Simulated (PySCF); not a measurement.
Structure with atom numbers: `[CH3:1][N+:2]#[C:3][CH2:4][CH:5]=[O:6]`. Each H is labelled by its parent atom.

Geometry: GFN2-xTB; GIAO absolute shieldings from PySCF, gas phase, non-relativistic, averaged over equivalent atoms.

At PBE0/pcSseg-1 (132 basis functions):
```json
{"atoms": "C5", "σ (ppm)": "5.4"}
{"atoms": "C3", "σ (ppm)": "70.7"}
{"atoms": "C4", "σ (ppm)": "156.5"}
{"atoms": "C1", "σ (ppm)": "162.0"}
{"atoms": "N2", "σ (ppm)": "83.4"}
{"atoms": "O6", "σ (ppm)": "-361.3"}
{"atoms": "H(C5)", "σ (ppm)": "22.30"}
{"atoms": "H(C1)", "σ (ppm)": "27.38"}
{"atoms": "H(C4)", "σ (ppm)": "27.41"}
```

Question: Estimate the result of repeating the calculation with OPBE/pcJ-1.

Answer: 
```
atoms  σ at OPBE/pcJ-1  change
   C5             10.6    +5.2
   C3             76.0    +5.3
   C4            157.2    +0.7
   C1            161.9    -0.1
   N2             88.5    +5.1
   O6           -325.6   +35.7
H(C5)            22.08   -0.22
H(C1)            27.43   +0.05
H(C4)            27.35   -0.06
```

The largest change is at O6 (aldehyde oxygen). Cost: 222 basis functions, 89 s wall time on 1 thread of an Intel Xeon Platinum 8259CL, shared host. The order of the carbon signals is the same at both levels.
